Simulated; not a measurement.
Compare A (`CNC(C)C`) with its isomer B (`CCCCN`).

Gas-phase electronic energies from the program, PBE0-D4/def2-TZVP geometries. CCSD(T)/CBS is the MP2 limit (def2-TZVPP, def2-QZVPP) plus CCSD(T) − MP2 in def2-TZVPP, frozen cores. Functionals use def2-TZVPP. B3LYP here is the variant with VWN-RPA as its local correlation; programs differ in this. Each species was taken in one conformer, which may not be the lowest.

Question: Which isomer does CCSD(T)/CBS put lower? Give the gap. (Best estimate.)

Answer: the program gave: B, by 18.2 kJ/mol.

Question: Give E(B) − E(A) in kJ/mol with B3LYP-D4, CCSD(T)/def2-TZVPP, r2SCAN-D4, CCSD/def2-TZVPP, B2PLYP, ωB97M-V, B3LYP. (Best estimate.)

Answer: the program gave: B3LYP-D4 -15.8, CCSD(T)/def2-TZVPP -17.9, r2SCAN-D4 -15.8, CCSD/def2-TZVPP -18.8, B2PLYP -17.0, ωB97M-V -17.8, B3LYP -16.4. None reverses the order clearly.

Largest T1 diagnostic: 0.009.

Wall-clock times of runs on species here: CCSD(T)/def2-TZVPP single point (2 runs), 2.9 to 9.6 min each. They ran on 4 threads of Intel Xeon 6975P-C (where recorded). Some shared hosts; development build.
